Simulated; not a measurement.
One start relaxed at several levels (unnamed code in def2-TZVP; correlated levels with the program's default frozen cores; the program runs unrestricted): CH2O, multiplicity 3.

```xyz
4

C     -0.0194     0.0343    -0.0065
O      1.1650    -0.1482     0.0015
H     -0.6672    -0.8687     0.0062
H     -0.4784     0.9826    -0.0012
```
Charge 0, spin multiplicity 3.

MP2 started from a stationary point reached with r2SCANh/def2-TZVP; CCSD(T) started from a stationary point reached with r2SCANh/def2-TZVP. Bonds are judged by distance (1.2 times the sum of covalent radii, 1.32 for bridging hydrogen, 1.5 where pieces are held stiffly; atoms across a flat four-ring of two O, N, S or halogen bridges, and doubly bridged s-block atoms, are not joined).

The multiplicity alone is fixed; the levels may sit in different spatial states.

| level | first stationary point | lowering from it (kcal/mol) | final structure | point group | C–O bonds (Å) | C–H bonds (Å) | lowest mode (cm⁻¹) | rough cost (core-s, shared machine) |
|---|---|---|---|---|---|---|---|---|
| r2SCANh | minimum | 0.0 | same bonds | Cs | 1.302 | 1.096 to 1.097 | 741 | 40 |
| CAM-B3LYP | minimum | 0.0 | same bonds | Cs | 1.299 | 1.096 | 734 | 40 |
| MP2 | minimum | 0.0 | same bonds | Cs | 1.315 | 1.090 | 768 | 30 (from a pre-relaxed start) |
| CCSD(T) | minimum | 0.0 | same bonds | Cs | 1.315 | (withheld) | (withheld) | 800 (from a pre-relaxed start) |

**Question.** Estimate the withheld CCSD(T) entries.

**Answer.** 
- CCSD(T), C–H bonds (Å): 1.098
- CCSD(T), lowest mode (cm⁻¹): 774

r2SCANh: At this level the state lies 62.2 kcal/mol above the end found at multiplicity 1.
r2SCANh, CAM-B3LYP: At the end point <S²> = 2.01.
CAM-B3LYP: At this level the state lies 67.8 kcal/mol above the end found at multiplicity 1.
MP2: At this level the state lies 82.3 kcal/mol above the end found at multiplicity 1.
MP2, CCSD(T): At the end point <S²> of the reference = 2.02.
CCSD(T): At this level the state lies 73.3 kcal/mol above the end found at multiplicity 1.
